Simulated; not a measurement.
Consider the formal exchange of groups at a C–O bond: `C#COC=N` + `COC=O` → `C#CCOC=O` + `N=CO`.

Isolated molecules relaxed with PBE0-D4/def2-TZVP; ΔE leaves out vibrations. CBS: MP2 limit from def2 TZ/QZ plus the TZ coupled-cluster correction, frozen cores. This one scheme is used for every species. Each species was taken in one conformer, which may not be the lowest.

`C#COC=N`:

Cartesian coordinates in Å:
```
C 0.416 1.813 0.642
C 0.500 0.619 0.667
O 0.595 -0.675 0.699
C -0.135 -1.381 -0.262
N -0.870 -0.917 -1.150
H 0.361 2.875 0.644
H 0.046 -2.439 -0.106
H -0.912 0.104 -1.134
```

`COC=O`:

Cartesian coordinates in Å:
```
C -0.903 0.410 0.264
O 0.089 0.262 -0.752
C 1.138 -0.483 -0.415
O 1.305 -1.019 0.641
H -0.476 0.884 1.148
H -1.679 1.037 -0.169
H -1.309 -0.562 0.545
H 1.836 -0.531 -1.263
```

`C#CCOC=O`:

```xyz
10

C     0.157   -2.244   -0.711
C     0.104   -1.284    0.005
C     0.042   -0.133    0.887
O     0.686    1.015    0.317
C    -0.075    1.771   -0.480
O    -1.226    1.585   -0.736
H     0.198   -3.092   -1.353
H    -0.998    0.109    1.117
H     0.581   -0.333    1.813
H     0.531    2.606   -0.859
```

`N=CO`:

Cartesian coordinates in Å:
```
N -0.156 -0.728 0.722
C -0.022 0.308 0.021
O 0.329 0.256 -1.266
H -0.426 -0.499 1.672
H -0.163 1.344 0.337
H 0.439 -0.681 -1.486
```

```csv
species,CCSD(T)/CBS(def2) energy (Eh)
`C#COC=N`,-245.71780
`COC=O`,-228.84804
`C#CCOC=O`,-304.88070
`N=CO`,-169.71775
```

Work out ΔE.

ΔE = (-304.88070) + (-169.71775) − (-245.71780) − (-228.84804) = -0.03261 Eh = -85.6 kJ/mol.

Largest T1 diagnostic among the species: 0.015.

From PBE to PBE0 (25 % exact exchange), in def2-TZVPP and without D4, ΔE moves by −4.4 kJ/mol.

Wall times of runs on species here (6 to 10 atoms): PBE0-D4/def2-TZVPP single point (4 runs), 0.85 to 3.2 s each; PBE0-D4/def2-TZVP vibrational analysis (3 runs), 23 s to 1.8 min each. They ran on 2 threads of various AMD EPYC and Arm Neoverse processors (where recorded). Some hosts were shared, and the program was a development build.
